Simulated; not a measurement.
The input, for the program:

```yaml
crystal:
  periodic: [false, false, false]
  atoms:
    - {symbol: Si, position_ang: [0.000000, 0.000000, -1.921301]}
    - {symbol: C, position_ang: [0.000000, 0.000000, -0.238850]}
    - {symbol: H, position_ang: [0.000000, 0.000000, 2.160150]}
basis:
  gaussian: {orbitals: "6-31G*"}
magnetization: {spin_polarized: false, initial_magnetization: 1}
hamiltonian: {pseudopotentials: {relativity: none}}
correlation: {active_space: {window: {electrons: 1, orbitals: 2}, states: [{multiplicity: 2, weights: [1, 0.5, 1]}]}}
output: {forces: true}
```

```sh
$ dft run in.yaml --threads 1 --pin off --events-out ev --progress --plain --max-ram 2393MiB
```

Output:

```
598 factors; integrals over basis functions are off by at most 1.3e-7 eV
mean field evaluation 1: about -8897.1306 eV, gradient 1.2e1 eV
mean field evaluation 2: about -8897.1505 eV, gradient 1.2e1 eV
mean field evaluation 4: about -8897.8629 eV, gradient 3.1e0 eV
mean field evaluation 8: about -8897.9493 eV, gradient 5.8e-1 eV
mean field evaluation 16: about -8897.9550 eV, gradient 1.1e-6 eV
mean field evaluation 32: about -8896.2863 eV, gradient 7.7e0 eV
mean field evaluation 64: about -8884.1595 eV, gradient 1.4e1 eV
mean field evaluation 96: about -8897.9106 eV, gradient 2.6e-1 eV
mean field evaluation 128: about -8896.7498 eV, gradient 1.6e1 eV
mean field evaluation 160: about -8893.6883 eV, gradient 9.4e-1 eV
mean field evaluation 192: about -8898.4862 eV, gradient 4.5e-1 eV
mean field -8898.48713516 eV, -327.0133706058 hartree, gradient 5.6e-6 eV, S^2 0.750000; 11 other end points of the search recorded, 0 dependent functions left out
reference -8898.48713516 eV, -327.0133706058 hartree; 11, 10 occupied and 25, 26 virtual orbitals, 598 factors
Error: 3 states are sought, and the space of determinants holds 2 states of this symmetry and spin
```

The run gave no result to rely on (stopped by an error).

Ran on 1 thread of Arm Neoverse V1, shared host: 1.1 s wall, 0.17 GiB peak host memory.
